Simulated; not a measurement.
System: SiH4, charge 0, multiplicity 3. SMILES of the parent species: [SiH4]
Geometry: optimised at B3LYP-D3(BJ)/def2-TZVP.

Parts of the frozen-core correlation energy in cc-pV(D+d)Z (hartree). Frozen orbitals: 5; correlated occupied orbitals by spin: 5 and 3; virtual: 33 and 35.

```tsv
term	value
reference (HF)	-291.07798
MP2 opposite-spin	-0.09681
MP2 same-spin	[?]
CCSD correlation	-0.14572
(T)	-0.00377
CCSDT minus CCSD(T)	[?]
CCSDT(Q) minus CCSD(T)	-0.00124
T1 diagnostic	0.019
largest doubles amplitude	[?]
<S^2> of the reference	2.036
```

Problem. Fill in the missing entries.

Solution. 
- MP2 same-spin, value: -0.01594
- CCSDT minus CCSD(T), value: -0.00110
- largest doubles amplitude, value: 0.056
